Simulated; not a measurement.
# CHF$_{3}$, singlet in 6-31G: errors against RCCSDT(Q)

Geometry: MP2(full)/6-31G*, from the G2/97 set.

```yaml
atoms:
  - { symbol: C, position_ang: [0.0000, 0.0000, 0.3667] }
  - { symbol: H, position_ang: [0.0000, 0.0000, 1.4552] }
  - { symbol: F, position_ang: [0.0000, 1.2582, -0.1030] }
  - { symbol: F, position_ang: [1.0896, -0.6291, -0.1030] }
  - { symbol: F, position_ang: [-1.0896, -0.6291, -0.1030] }
```

Basis 6-31G. Correlated methods freeze the noble-gas cores, which leaves 26 electrons in 34 orbitals. Prefix R: restricted or restricted open-shell reference. Active spaces: frontier = (8e, 8o) about the gap.

Full CI isn't at hand for all of this; RCCSDT(Q) serves as the reference, and is uncertain by about the last step of the cluster series.

The UHF ⟨S²⟩ is 0.000. The T1 diagnostic (RCCSD) is 0.0117. The largest doubles amplitude (RCCSD) is 0.031.

| level | E − E(RCCSDT(Q)) (kJ/mol) | share of correlation (%) | wall time |
| --- | --- | --- | --- |
| RHF | 1223.3 | 0.00 | – |
| RMP2 | 41.2 | 96.63 | – |
| CISD | 144.0 | 88.23 | 4.9 s |
| RCCSD | 25.9 | 97.89 | – |
| RCCSD(T) | 4.6 | 99.62 | 0.67 s |
| BCCD(T) | 3.9 | 99.68 | 0.62 s |
| RCCSDT | 3.3 | 99.73 | – |
| CASSCF (frontier space) | 956.4 | 21.82 | – |
| NEVPT2 (frontier space) | 26.9 | 97.80 | 6 s |
| MRCISD (frontier space) | 94.4 | 92.28 | – |
| MRCISD+Q (frontier space) | 25.4 | 97.92 | 6.5 s |
| MRCISD+Q(relaxed) (frontier space) | 18.4 | 98.49 | 7 s |

The correlation energy at RCCSDT(Q), counted from RHF, is -12.678 eV. That run took 16 s on 1 thread of AMD EPYC 7R13, shared host.

Times hold each run's SCF and search for its determinant on a shared host, so for small cases they say little of a method's own cost; they ran on 1 thread of AMD EPYC 7R13.

Atomization energy (electronic, same basis, no zero-point term; atoms at the same level, unrestricted beside the R rows where the molecule is a closed shell, with restricted open-shell steps beyond CCSDT(Q)) at RCCSDT(Q): 1496.2 kJ/mol. Errors of other levels:

| level | error (kJ/mol) |
| --- | --- |
| RHF | -449.8 |
| RMP2 | 46.7 |
| CISD | -124.7 |
| RCCSD | -20.1 |
| RCCSD(T) | -3.3 |
| BCCD(T) | -2.4 |
| RCCSDT | -2.8 |

This basis is far from its limit, so the value isn't to be set against a measured one. Truncated CI isn't size-consistent, which counts against it in atomization.
